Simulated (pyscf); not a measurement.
Structures and frequencies: ωB97X-D3(BJ)/def2-SVP in PySCF.

Problem. Estimate by transition-state theory the rate constant of `[O]1[SiH2][O][SiH2][O][SiH2]1` + `[F][CH][F]` [doublet] -> `[O]1[SiH][O][SiH2][O][SiH2]1` [doublet] + `[F][CH2][F]` (doublet surface; H–Si broken, C–H formed) at 1200 K, with ωB97M-D3(BJ)/def2-TZVP energies (ideal gas, 1 atm, RRHO with modes under 100 cm⁻¹ raised to 100, one conformer, R ln 2 for chiral ones without a mode under 150 cm⁻¹; no tunnelling).

Solution. The electronic barrier is 10.5 kcal/mol and the thermal terms add +42.6, so ΔG‡ = 53.1 kcal/mol. With k_BT/h = 2.50e+13 s⁻¹ and RT = 2.385 kcal/mol, and a volume of 1.64e-19 cm³ per molecule at 1 atm, k = 8.8e-16 cm³ molecule⁻¹ s⁻¹. Wigner's tunnelling factor for 1413i cm⁻¹ would be 1.12. A shift of 1 kcal/mol in the barrier changes k by a factor 1.5. This is the saddle that the search found; another between the same sides may lie lower. The angle at the transferred H is 140°.
